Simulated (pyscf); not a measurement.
# Routes from `[CH3][SiH]([Cl])[Cl]` + `[H]` [doublet]

Candidate steps break at most two bonds and form at most two. Each was searched with GFN2-xTB (tblite) first. Single points on ωB97X-D3(BJ)/def2-SVP structures (PySCF, gas phase). Energies: ωB97M-D3(BJ)/def2-TZVP, eV, from the separated reactants, doublet surface; ΔG‡ with ideal gas, 1 atm, RRHO with modes under 100 cm⁻¹ raised to 100, one conformer, R ln 2 for chiral ones without a mode under 150 cm⁻¹.

```json
[
 {"products": "H₃C–Si•(Cl)–Cl + H₂", "type": "hydrogen abstraction", "ΔE‡": "0.21", "ΔE": "-0.46", "ΔG‡ 298 K": "0.41", "ΔG‡ 900 K": "0.96", "ν‡ (cm⁻¹)": "1024i"},
 {"products": "•H₂C–SiH(Cl)–Cl + H₂", "type": "hydrogen abstraction", "ΔE‡": "0.54", "ΔE": "+0.05", "ΔG‡ 298 K": "0.72", "ΔG‡ 900 K": "1.33", "ν‡ (cm⁻¹)": "1428i"},
 {"products": "H₃C–SiH(Cl)–Cl + H•", "type": "substitution at Si (H–Si broken, H–Si formed)", "ΔE‡": "0.59", "ΔE": "0.00", "ΔG‡ 298 K": "0.90", "ΔG‡ 900 K": "1.56", "ν‡ (cm⁻¹)": "400i"},
 {"products": "CH₄ + Cl–SiH•–Cl", "type": "substitution at C", "ΔE‡": "1.27", "ΔE": "-0.63", "ΔG‡ 298 K": "1.56", "ΔG‡ 900 K": "2.14", "ν‡ (cm⁻¹)": "1506i"},
 {"products": "H₃C–SiH(Cl)–Cl + H•", "type": "substitution at C (C–H broken, C–H formed)", "ΔE‡": "2.08", "ΔE": "0.00", "ΔG‡ 298 K": "2.25", "ΔG‡ 900 K": "2.92", "ν‡ (cm⁻¹)": "1389i"}
]
```

Candidates for which no direct saddle was found, with how the search ended (this doesn't prove that none exists):
- CH₃ + Cl–SiH₂–Cl: saddle found joins the same species on both sides

Plain bond fissions and candidates not yet searched are not listed, and one of them may be faster. Each barrier is that of the saddle found; lower ones may exist.
